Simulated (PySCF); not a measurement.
# From one method to the next for SO (triplet), part 2 of 3

PySCF 2.14.0; each run moves one setting of the base script, with the edits that it forces. The steps go on from the part before.

## 5. Geometry optimisation

Run 3 changes step after the SCF: mp2 → optimize.

Input file input.py:

```python
from pyscf import gto, scf
from pyscf.geomopt.geometric_solver import optimize

mol = gto.M(
    atom='S 0 0 0; O 0 0 1.823',
    basis='ano-rcc-vdzp',
    charge=0,
    spin=2,
    symmetry=True,
    verbose=4,
)
mf = scf.UHF(mol)
mf = mf.sfx2c1e()
mf = mf.newton()
mf.kernel()
mol_eq = optimize(mf, maxsteps=30)
print('optimised geometry (angstrom)')
print(mol_eq.tostring('raw'))
print('orbital energies (hartree):', [e[max(0, n-3):n+3].round(4) for e, n in zip(mf.mo_energy, mol.nelec)])
```

The run is started by

```console
$ python input.py
```

The log of the run:

```text
[lines on the frontier levels of each cycle are left out]
PySCF version 2.14.0

[INPUT] verbose = 4
[INPUT] num. atoms = 2
[INPUT] num. electrons = 24
[INPUT] charge = 0
[INPUT] spin (= nelec alpha-beta = 2S) = 2
[INPUT] symmetry True subgroup None
[INPUT] Mole.unit = angstrom
[INPUT] Symbol           X                Y                Z      unit          X                Y                Z       unit  Magmom
[INPUT]  1 S      0.000000000000   0.000000000000   0.000000000000 AA    0.000000000000   0.000000000000   0.000000000000 Bohr   0.0
[INPUT]  2 O      0.000000000000   0.000000000000   1.823000000000 AA    0.000000000000   0.000000000000   3.444970725082 Bohr   0.0

nuclear repulsion = 37.155613273593
point group symmetry = Coov
symmetry origin: [0.         0.         1.14832358]
symmetry axis x: [1. 0. 0.]
symmetry axis y: [0. 1. 0.]
symmetry axis z: [0. 0. 1.]
num. orbitals of irrep A1 = 14
num. orbitals of irrep E1x = 7
num. orbitals of irrep E1y = 7
num. orbitals of irrep E2x = 2
num. orbitals of irrep E2y = 2
number of shells = 6
number of NR pGTOs = 139
number of NR cGTOs = 32
basis = ano-rcc-vdzp
ecp = {}
Freeze 0 electrons in irreps []
    24 free electrons in irreps A1 E1x E1y E2x E2y

******** <class 'pyscf.soscf.newton_ah.SecondOrdersfX2C1eSymAdaptedUHF'> ********
method = SecondOrdersfX2C1eSymAdaptedUHF
initial guess = minao
damping factor = 0
level_shift factor = 0
DIIS = <class 'pyscf.scf.diis.CDIIS'>
diis_start_cycle = 1
diis_space = 8
diis_damp = 0
SCF conv_tol = 1e-09
SCF conv_tol_grad = None
SCF max_cycles = 50
direct_scf = True
direct_scf_tol = 1e-13
number electrons alpha = 13  beta = 11

******** <class 'pyscf.x2c.sfx2c1e.SpinFreeX2CHelper'> ********
approx = 1e
xuncontract = 1
******** <class 'pyscf.x2c.sfx2c1e.sfX2C1eSymAdaptedUHF'> Newton solver flags ********
SCF tol = 1e-09
conv_tol_grad = None
max. SCF cycles = 50
direct_scf = True
direct_scf_tol = 1e-13
max_cycle_inner = 12
max_stepsize = 0.05
ah_start_tol = 1e+09
ah_level_shift = 0
ah_conv_tol = 1e-12
ah_lindep = 1e-14
ah_start_cycle = 1
ah_max_cycle = 40
ah_grad_trust_region = 2.5
kf_interval = 4
kf_trust_region = 5
canonicalization = True
Set conv_tol_grad to 3.16228e-05

Initial guess E= -473.321419650099  |g|= 0.426717
macro= 0  E= -473.439788944211  delta_E= -0.118369  |g|= 0.0840978  4 KF 20 JK
macro= 1  E= -473.446621503422  delta_E= -0.00683256  |g|= 0.0501238  2 KF 8 JK
macro= 2  E= -473.448873663021  delta_E= -0.00225216  |g|= 0.00107206  4 KF 15 JK
macro= 3  E= -473.448875882851  delta_E= -2.21983e-06  |g|= 0.000107694  2 KF 12 JK
macro= 4  E= -473.448875882851  delta_E= 1.7053e-13  |g|= 5.35143e-06  1 KF 2 JK
Canonicalize SCF orbitals
macro X = 5  E=-473.448875882851  |g|= 5.35143e-06  total 14 KF 63 JK
converged SCF energy = -473.448875882851  <S^2> = 2.1262255  2S+1 = 3.0830021
Create scanner for <class 'pyscf.grad.uhf.Gradients'>
Create scanner for <class 'pyscf.soscf.newton_ah.SecondOrdersfX2C1eSymAdaptedUHF'>
input.py

Current date and time:

#|     Arguments passed to driver run_optimizer():      |#
logIni                    <dir>
maxiter                   30
----------------------------------------------------------
Custom engine selected.
Bonds will be generated from interatomic distances less than 1.20 times sum of covalent radii
6 internal coordinates being used (instead of 6 Cartesians)
Internal coordinate system (atoms numbered from 1):
Distance 1-2
Translation-X 1-2
Translation-Y 1-2
Translation-Z 1-2
Rotation-A 1-2
Rotation-B 1-2
Rotation-C 1-2
> ===== Optimization Info: ====
> Job type: Energy minimization
> Maximum number of optimization cycles: 30
> Initial / maximum trust radius (Angstrom): 0.100 / 0.300
> Convergence Criteria:
> Will converge when all 5 criteria are reached:
>  |Delta-E| < 1.00e-06
>  RMS-Grad  < 3.00e-04
>  Max-Grad  < 4.50e-04
>  RMS-Disp  < 1.20e-03
>  Max-Disp  < 1.80e-03
> === End Optimization Info ===

Geometry optimization cycle 1
Cartesian coordinates (Angstrom)
 Atom        New coordinates             dX        dY        dZ
   S   0.000000   0.000000   0.000000    0.000000  0.000000  0.000000
   O   0.000000   0.000000   1.823000    0.000000  0.000000  0.000000

WARN: Mole.unit (angstrom) is changed to Bohr

New geometry
   1 S      0.000000000000   0.000000000000   0.000000000000 AA    0.000000000000   0.000000000000   0.000000000000 Bohr
   2 O      0.000000000000   0.000000000000   1.823000000000 AA    0.000000000000   0.000000000000   3.444970725082 Bohr
Freeze 0 electrons in irreps []
    24 free electrons in irreps A1 E1x E1y E2x E2y

******** <class 'pyscf.scf.hf.SecondOrdersfX2C1eSymAdaptedUHF_Scanner'> ********
method = SecondOrdersfX2C1eSymAdaptedUHF_Scanner
initial guess = minao
damping factor = 0
level_shift factor = 0
DIIS = <class 'pyscf.scf.diis.CDIIS'>
diis_start_cycle = 1
diis_space = 8
diis_damp = 0
SCF conv_tol = 1e-09
SCF conv_tol_grad = None
SCF max_cycles = 50
direct_scf = True
direct_scf_tol = 1e-13
number electrons alpha = 13  beta = 11

******** <class 'pyscf.x2c.sfx2c1e.SpinFreeX2CHelper'> ********
approx = 1e
xuncontract = 1
******** <class 'pyscf.x2c.sfx2c1e.sfX2C1eSymAdaptedUHF'> Newton solver flags ********
SCF tol = 1e-09
conv_tol_grad = None
max. SCF cycles = 50
direct_scf = True
direct_scf_tol = 1e-13
max_cycle_inner = 12
max_stepsize = 0.05
ah_start_tol = 1e+09
ah_level_shift = 0
ah_conv_tol = 1e-12
ah_lindep = 1e-14
ah_start_cycle = 1
ah_max_cycle = 40
ah_grad_trust_region = 2.5
kf_interval = 4
kf_trust_region = 5
canonicalization = True
Set conv_tol_grad to 3.16228e-05
Initial guess E= -473.448875882872  |g|= 1.55833e-06
macro= 0  E= -473.448875882874  delta_E= -1.93268e-12  |g|= 1.55833e-06  1 KF 2 JK
Canonicalize SCF orbitals
macro X = 1  E=-473.448875882874  |g|= 1.55833e-06  total 2 KF 4 JK
converged SCF energy = -473.448875882874  <S^2> = 2.1262267  2S+1 = 3.0830029

******** <class 'pyscf.grad.rhf.Gradients_Scanner'> for <class 'pyscf.scf.hf.SecondOrdersfX2C1eSymAdaptedUHF_Scanner'> ********
unit = Eh/Bohr
--------------- SecondOrdersfX2C1eSymAdaptedUHF_Scanner gradients ---------------
         x                y                z
0 S     0.0000000000     0.0000000000    -0.1414477106
1 O     0.0000000000     0.0000000000     0.1414477106
----------------------------------------------
cycle 1: E = -473.448875883  dE = -473.449  norm(grad) = 0.200037
Step    0 : Gradient = 1.414e-01/1.414e-01 (rms/max) Energy = -473.4488758829
Hessian Eigenvalues: 5.00000e-02 5.00000e-02 5.00000e-02 ... 5.00000e-02 5.00000e-02 2.43855e-01

Geometry optimization cycle 2
Cartesian coordinates (Angstrom)
 Atom        New coordinates             dX        dY        dZ
   S   0.000000   0.000000   0.100000    0.000000  0.000000  0.100000
   O   0.000000   0.000000   1.723000    0.000000  0.000000 -0.100000
New geometry
   1 S      0.000000000000   0.000000000000   0.100000000003 AA    0.000000000000   0.000000000000   0.188972612462 Bohr
   2 O      0.000000000000   0.000000000000   1.722999999997 AA    0.000000000000   0.000000000000   3.255998112619 Bohr
Freeze 0 electrons in irreps []
    24 free electrons in irreps A1 E1x E1y E2x E2y

******** <class 'pyscf.scf.hf.SecondOrdersfX2C1eSymAdaptedUHF_Scanner'> ********
method = SecondOrdersfX2C1eSymAdaptedUHF_Scanner
initial guess = minao
damping factor = 0
level_shift factor = 0
DIIS = <class 'pyscf.scf.diis.CDIIS'>
diis_start_cycle = 1
diis_space = 8
diis_damp = 0
SCF conv_tol = 1e-09
SCF conv_tol_grad = None
SCF max_cycles = 50
direct_scf = True
direct_scf_tol = 1e-13
number electrons alpha = 13  beta = 11

******** <class 'pyscf.x2c.sfx2c1e.SpinFreeX2CHelper'> ********
approx = 1e
xuncontract = 1
******** <class 'pyscf.x2c.sfx2c1e.sfX2C1eSymAdaptedUHF'> Newton solver flags ********
SCF tol = 1e-09
conv_tol_grad = None
max. SCF cycles = 50
direct_scf = True
direct_scf_tol = 1e-13
max_cycle_inner = 12
max_stepsize = 0.05
ah_start_tol = 1e+09
ah_level_shift = 0
ah_conv_tol = 1e-12
ah_lindep = 1e-14
ah_start_cycle = 1
ah_max_cycle = 40
ah_grad_trust_region = 2.5
kf_interval = 4
kf_trust_region = 5
canonicalization = True
Set conv_tol_grad to 3.16228e-05
Initial guess E= -473.495672644786  |g|= 0.0598209
macro= 0  E= -473.50650150799  delta_E= -0.0108289  |g|= 0.0113656  3 KF 11 JK
macro= 1  E= -473.50654196964  delta_E= -4.04617e-05  |g|= 2.02101e-05  3 KF 12 JK
macro= 2  E= -473.50654196964  delta_E= -1.13687e-13  |g|= 7.34121e-06  1 KF 2 JK
Canonicalize SCF orbitals
macro X = 3  E=-473.50654196964  |g|= 7.34121e-06  total 8 KF 29 JK
converged SCF energy = -473.50654196964  <S^2> = 2.0730556  2S+1 = 3.0483147

******** <class 'pyscf.grad.rhf.Gradients_Scanner'> for <class 'pyscf.scf.hf.SecondOrdersfX2C1eSymAdaptedUHF_Scanner'> ********
unit = Eh/Bohr
--------------- SecondOrdersfX2C1eSymAdaptedUHF_Scanner gradients ---------------
         x                y                z
0 S     0.0000000000     0.0000000000    -0.1325781815
1 O     0.0000000000     0.0000000000     0.1325781815
----------------------------------------------
cycle 2: E = -473.50654197  dE = -0.0576661  norm(grad) = 0.187494
Step    1 : Displace = 1.000e-01/1.000e-01 (rms/max) Trust = 1.000e-01 (=) Grad = 1.326e-01/1.326e-01 (rms/max) E (change) = -473.5065419696 (-5.767e-02) Quality = 1.600
Hessian Eigenvalues: 2.34678e-02 5.00000e-02 5.00000e-02 ... 5.00000e-02 5.00000e-02 5.00000e-02

Geometry optimization cycle 3
Cartesian coordinates (Angstrom)
 Atom        New coordinates             dX        dY        dZ
   S   0.000000   0.000000   1.594760    0.000000  0.000000  1.494760
   O   0.000000   0.000000   0.228240    0.000000  0.000000 -1.494760
New geometry
   1 S      0.000000000000   0.000000000000   1.594760103824 AA    0.000000000000   0.000000000000   3.013659830611 Bohr
   2 O      0.000000000000   0.000000000000   0.228239896200 AA    0.000000000000   0.000000000000   0.431310894517 Bohr
Freeze 0 electrons in irreps []
[... 122 lines left out ...]
         x                y                z
0 S     0.0000000000     0.0000000000     0.0421183324
1 O     0.0000000000     0.0000000000    -0.0421183324
----------------------------------------------
cycle 4: E = -473.528099936  dE = -0.0133114  norm(grad) = 0.0595643
Step    3 : Displace = 6.728e-02/6.728e-02 (rms/max) Trust = 6.412e-02 (-) Grad = 4.211e-02/4.211e-02 (rms/max) E (change) = -473.5280999361 (-1.331e-02) Quality = 0.575
Hessian Eigenvalues: 3.21257e-04 5.00000e-02 5.00000e-02 ... 5.00000e-02 5.00000e-02 8.51884e-01

Geometry optimization cycle 5
Cartesian coordinates (Angstrom)
 Atom        New coordinates             dX        dY        dZ
   S   0.000000  -0.011381   1.648874    0.000000 -0.011381 -0.013030
   O  -0.000000   0.011381   0.174126   -0.000000  0.011381  0.013030
New geometry
   1 S      0.000000000000   0.000000000000   1.648874460505 AA    0.000000000000   0.000000000000   3.115921144145 Bohr
   2 O      0.000000000000   0.000000000000   0.174125539518 AA    0.000000000000   0.000000000000   0.329049580980 Bohr
Freeze 0 electrons in irreps []
    24 free electrons in irreps A1 E1x E1y E2x E2y

******** <class 'pyscf.scf.hf.SecondOrdersfX2C1eSymAdaptedUHF_Scanner'> ********
method = SecondOrdersfX2C1eSymAdaptedUHF_Scanner
initial guess = minao
damping factor = 0
level_shift factor = 0
DIIS = <class 'pyscf.scf.diis.CDIIS'>
diis_start_cycle = 1
diis_space = 8
diis_damp = 0
SCF conv_tol = 1e-09
SCF conv_tol_grad = None
SCF max_cycles = 50
direct_scf = True
direct_scf_tol = 1e-13
number electrons alpha = 13  beta = 11

******** <class 'pyscf.x2c.sfx2c1e.SpinFreeX2CHelper'> ********
approx = 1e
xuncontract = 1
******** <class 'pyscf.x2c.sfx2c1e.sfX2C1eSymAdaptedUHF'> Newton solver flags ********
SCF tol = 1e-09
conv_tol_grad = None
max. SCF cycles = 50
direct_scf = True
direct_scf_tol = 1e-13
max_cycle_inner = 12
max_stepsize = 0.05
ah_start_tol = 1e+09
ah_level_shift = 0
ah_conv_tol = 1e-12
ah_lindep = 1e-14
ah_start_cycle = 1
ah_max_cycle = 40
ah_grad_trust_region = 2.5
kf_interval = 4
kf_trust_region = 5
canonicalization = True
Set conv_tol_grad to 3.16228e-05
Initial guess E= -473.529388244388  |g|= 0.00835221
macro= 0  E= -473.529453789512  delta_E= -6.55451e-05  |g|= 3.89751e-05  3 KF 12 JK
macro= 1  E= -473.529453789512  delta_E= -1.13687e-13  |g|= 8.71646e-06  1 KF 2 JK
Canonicalize SCF orbitals
macro X = 2  E=-473.529453789512  |g|= 8.71646e-06  total 5 KF 17 JK
converged SCF energy = -473.529453789512  <S^2> = 2.0521533  2S+1 = 3.0345697

******** <class 'pyscf.grad.rhf.Gradients_Scanner'> for <class 'pyscf.scf.hf.SecondOrdersfX2C1eSymAdaptedUHF_Scanner'> ********
unit = Eh/Bohr
--------------- SecondOrdersfX2C1eSymAdaptedUHF_Scanner gradients ---------------
         x                y                z
0 S     0.0000000000     0.0000000000     0.0120911200
1 O     0.0000000000     0.0000000000    -0.0120911200
----------------------------------------------
cycle 5: E = -473.52945379  dE = -0.00135385  norm(grad) = 0.0170994
Step    4 : Displace = 1.308e-02/1.308e-02 (rms/max) Trust = 6.412e-02 (=) Grad = 1.209e-02/1.209e-02 (rms/max) E (change) = -473.5294537895 (-1.354e-03) Quality = 1.301
Hessian Eigenvalues: 3.21257e-04 5.00000e-02 5.00000e-02 ... 5.00000e-02 5.00000e-02 6.07315e-01

Geometry optimization cycle 6
Cartesian coordinates (Angstrom)
 Atom        New coordinates             dX        dY        dZ
   S   0.000000  -0.010205   1.643624    0.000000 -0.010205 -0.005250
   O  -0.000000   0.010205   0.179376   -0.000000  0.010205  0.005250
New geometry
   1 S      0.000000000000   0.000000000000   1.643624034849 AA    0.000000000000   0.000000000000   3.105999277617 Bohr
   2 O      0.000000000000   0.000000000000   0.179375965174 AA    0.000000000000   0.000000000000   0.338971447508 Bohr
Freeze 0 electrons in irreps []
    24 free electrons in irreps A1 E1x E1y E2x E2y

******** <class 'pyscf.scf.hf.SecondOrdersfX2C1eSymAdaptedUHF_Scanner'> ********
method = SecondOrdersfX2C1eSymAdaptedUHF_Scanner
initial guess = minao
damping factor = 0
level_shift factor = 0
DIIS = <class 'pyscf.scf.diis.CDIIS'>
diis_start_cycle = 1
diis_space = 8
diis_damp = 0
SCF conv_tol = 1e-09
SCF conv_tol_grad = None
SCF max_cycles = 50
direct_scf = True
direct_scf_tol = 1e-13
number electrons alpha = 13  beta = 11

******** <class 'pyscf.x2c.sfx2c1e.SpinFreeX2CHelper'> ********
approx = 1e
xuncontract = 1
******** <class 'pyscf.x2c.sfx2c1e.sfX2C1eSymAdaptedUHF'> Newton solver flags ********
SCF tol = 1e-09
conv_tol_grad = None
max. SCF cycles = 50
direct_scf = True
direct_scf_tol = 1e-13
max_cycle_inner = 12
max_stepsize = 0.05
ah_start_tol = 1e+09
ah_level_shift = 0
ah_conv_tol = 1e-12
ah_lindep = 1e-14
ah_start_cycle = 1
ah_max_cycle = 40
ah_grad_trust_region = 2.5
kf_interval = 4
kf_trust_region = 5
canonicalization = True
Set conv_tol_grad to 3.16228e-05
Initial guess E= -473.529550741204  |g|= 0.00337417
macro= 0  E= -473.529561471894  delta_E= -1.07307e-05  |g|= 1.40729e-05  3 KF 11 JK
macro= 1  E= -473.529561471894  delta_E= 0  |g|= 8.03783e-06  1 KF 2 JK
Canonicalize SCF orbitals
macro X = 2  E=-473.529561471894  |g|= 8.03783e-06  total 5 KF 16 JK
converged SCF energy = -473.529561471894  <S^2> = 2.0508965  2S+1 = 3.0337413

******** <class 'pyscf.grad.rhf.Gradients_Scanner'> for <class 'pyscf.scf.hf.SecondOrdersfX2C1eSymAdaptedUHF_Scanner'> ********
unit = Eh/Bohr
--------------- SecondOrdersfX2C1eSymAdaptedUHF_Scanner gradients ---------------
         x                y                z
0 S     0.0000000000     0.0000000000    -0.0013767300
1 O     0.0000000000     0.0000000000     0.0013767300
----------------------------------------------
cycle 6: E = -473.529561472  dE = -0.000107682  norm(grad) = 0.00194699
Step    5 : Displace = 5.267e-03/5.267e-03 (rms/max) Trust = 9.068e-02 (+) Grad = 1.377e-03/1.377e-03 (rms/max) E (change) = -473.5295614719 (-1.077e-04) Quality = 0.895
Hessian Eigenvalues: 3.21257e-04 5.00000e-02 5.00000e-02 ... 5.00000e-02 5.00000e-02 6.76467e-01

Geometry optimization cycle 7
Cartesian coordinates (Angstrom)
 Atom        New coordinates             dX        dY        dZ
   S   0.000000  -0.010324   1.644161    0.000000 -0.010324  0.000537
   O  -0.000000   0.010324   0.178839   -0.000000  0.010324 -0.000537
New geometry
   1 S      0.000000000000   0.000000000000   1.644160857060 AA    0.000000000000   0.000000000000   3.107013724574 Bohr
   2 O      0.000000000000   0.000000000000   0.178839142963 AA    0.000000000000   0.000000000000   0.337957000552 Bohr
Freeze 0 electrons in irreps []
    24 free electrons in irreps A1 E1x E1y E2x E2y

******** <class 'pyscf.scf.hf.SecondOrdersfX2C1eSymAdaptedUHF_Scanner'> ********
method = SecondOrdersfX2C1eSymAdaptedUHF_Scanner
initial guess = minao
damping factor = 0
level_shift factor = 0
DIIS = <class 'pyscf.scf.diis.CDIIS'>
diis_start_cycle = 1
diis_space = 8
diis_damp = 0
SCF conv_tol = 1e-09
SCF conv_tol_grad = None
SCF max_cycles = 50
direct_scf = True
direct_scf_tol = 1e-13
number electrons alpha = 13  beta = 11

******** <class 'pyscf.x2c.sfx2c1e.SpinFreeX2CHelper'> ********
approx = 1e
xuncontract = 1
******** <class 'pyscf.x2c.sfx2c1e.sfX2C1eSymAdaptedUHF'> Newton solver flags ********
SCF tol = 1e-09
conv_tol_grad = None
max. SCF cycles = 50
direct_scf = True
direct_scf_tol = 1e-13
max_cycle_inner = 12
max_stepsize = 0.05
ah_start_tol = 1e+09
ah_level_shift = 0
ah_conv_tol = 1e-12
ah_lindep = 1e-14
ah_start_cycle = 1
ah_max_cycle = 40
ah_grad_trust_region = 2.5
kf_interval = 4
kf_trust_region = 5
canonicalization = True
Set conv_tol_grad to 3.16228e-05
Initial guess E= -473.52956271463  |g|= 0.00034566
macro= 0  E= -473.529562827387  delta_E= -1.12757e-07  |g|= 6.18214e-05  2 KF 8 JK
macro= 1  E= -473.529562827387  delta_E= 2.27374e-13  |g|= 4.82804e-06  1 KF 2 JK
Canonicalize SCF orbitals
macro X = 2  E=-473.529562827387  |g|= 4.82804e-06  total 4 KF 13 JK
converged SCF energy = -473.529562827387  <S^2> = 2.0510259  2S+1 = 3.0338266

******** <class 'pyscf.grad.rhf.Gradients_Scanner'> for <class 'pyscf.scf.hf.SecondOrdersfX2C1eSymAdaptedUHF_Scanner'> ********
unit = Eh/Bohr
--------------- SecondOrdersfX2C1eSymAdaptedUHF_Scanner gradients ---------------
         x                y                z
0 S     0.0000000000     0.0000000000     0.0000391463
1 O     0.0000000000     0.0000000000    -0.0000391463
----------------------------------------------
cycle 7: E = -473.529562827  dE = -1.35549e-06  norm(grad) = 5.53613e-05
Step    6 : Displace = 5.384e-04/5.384e-04 (rms/max) Trust = 1.282e-01 (+) Grad = 3.914e-05/3.914e-05 (rms/max) E (change) = -473.5295628274 (-1.355e-06) Quality = 0.968
Hessian Eigenvalues: 3.21257e-04 5.00000e-02 5.00000e-02 ... 5.00000e-02 5.00000e-02 6.95690e-01

Geometry optimization cycle 8
Cartesian coordinates (Angstrom)
 Atom        New coordinates             dX        dY        dZ
   S   0.000000  -0.010321   1.644146    0.000000 -0.010321 -0.000015
   O  -0.000000   0.010321   0.178854   -0.000000  0.010321  0.000015
New geometry
   1 S      0.000000000000   0.000000000000   1.644146015223 AA    0.000000000000   0.000000000000   3.106985677567 Bohr
   2 O      0.000000000000   0.000000000000   0.178853984799 AA    0.000000000000   0.000000000000   0.337985047558 Bohr
Freeze 0 electrons in irreps []
    24 free electrons in irreps A1 E1x E1y E2x E2y

******** <class 'pyscf.scf.hf.SecondOrdersfX2C1eSymAdaptedUHF_Scanner'> ********
method = SecondOrdersfX2C1eSymAdaptedUHF_Scanner
initial guess = minao
damping factor = 0
level_shift factor = 0
DIIS = <class 'pyscf.scf.diis.CDIIS'>
diis_start_cycle = 1
diis_space = 8
diis_damp = 0
SCF conv_tol = 1e-09
SCF conv_tol_grad = None
SCF max_cycles = 50
direct_scf = True
direct_scf_tol = 1e-13
number electrons alpha = 13  beta = 11

******** <class 'pyscf.x2c.sfx2c1e.SpinFreeX2CHelper'> ********
approx = 1e
xuncontract = 1
******** <class 'pyscf.x2c.sfx2c1e.sfX2C1eSymAdaptedUHF'> Newton solver flags ********
SCF tol = 1e-09
conv_tol_grad = None
max. SCF cycles = 50
direct_scf = True
direct_scf_tol = 1e-13
max_cycle_inner = 12
max_stepsize = 0.05
ah_start_tol = 1e+09
ah_level_shift = 0
ah_conv_tol = 1e-12
ah_lindep = 1e-14
ah_start_cycle = 1
ah_max_cycle = 40
ah_grad_trust_region = 2.5
kf_interval = 4
kf_trust_region = 5
canonicalization = True
Set conv_tol_grad to 3.16228e-05
Initial guess E= -473.52956282838  |g|= 9.69082e-06
macro= 0  E= -473.529562828461  delta_E= -8.07177e-11  |g|= 9.69082e-06  1 KF 3 JK
Canonicalize SCF orbitals
macro X = 1  E=-473.529562828461  |g|= 9.69082e-06  total 2 KF 5 JK
converged SCF energy = -473.529562828461  <S^2> = 2.0510227  2S+1 = 3.0338244

******** <class 'pyscf.grad.rhf.Gradients_Scanner'> for <class 'pyscf.scf.hf.SecondOrdersfX2C1eSymAdaptedUHF_Scanner'> ********
unit = Eh/Bohr
--------------- SecondOrdersfX2C1eSymAdaptedUHF_Scanner gradients ---------------
         x                y                z
0 S     0.0000000000     0.0000000000    -0.0000006736
1 O     0.0000000000     0.0000000000     0.0000006736
----------------------------------------------
cycle 8: E = -473.529562828  dE = -1.07406e-09  norm(grad) = 9.52669e-07
Step    7 : Displace = 1.489e-05/1.489e-05 (rms/max) Trust = 1.814e-01 (+) Grad = 6.736e-07/6.736e-07 (rms/max) E (change) = -473.5295628285 (-1.074e-09) Quality = 0.975
Hessian Eigenvalues: 3.21257e-04 5.00000e-02 5.00000e-02 ... 5.00000e-02 5.00000e-02 6.95690e-01
Converged! =D

    #| If this code has benefited your research, please support us by citing: |#
    #| Wang, L.-P.; Song, C.C. (2016) "Geometry optimization made simple with |#
    #| translation and rotation coordinates", J. Chem, Phys. 144, 214108.     |#
    #|                                     |#
optimised geometry (angstrom)
S           0.00000000        0.00000000        1.64414602
O           0.00000000        0.00000000        0.17885398
orbital energies (hartree): [array([-0.6613, -0.4432, -0.4432,  0.0476,  0.3452,  0.3452]), array([-0.5509, -0.3996, -0.3996, -0.0036, -0.0036,  0.0769])]
```

It took 38 s on 1 thread, shared host.

Result: at the starting geometry E(SCF) = -473.448876 Eh (no change), 5 macro-iterations, ⟨S²⟩ = 2.126, optimised bond 1.465 Å in 8 steps; the optimisation lowers the energy by 2.196 eV.

The steps of the relaxation:

```tsv
step	energy from step 1 (hartree)
1	0.000000
2	-0.057666
3	-0.065913
4	-0.079224
5	-0.080578
6	-0.080686
7	-0.080687
8	-0.080687
```

The bond:

```tsv
bond	before (Å)	after (Å)	change (Å)
S1–O2	1.823	1.465	-0.358
```

(Continued in part 3 of 3.)
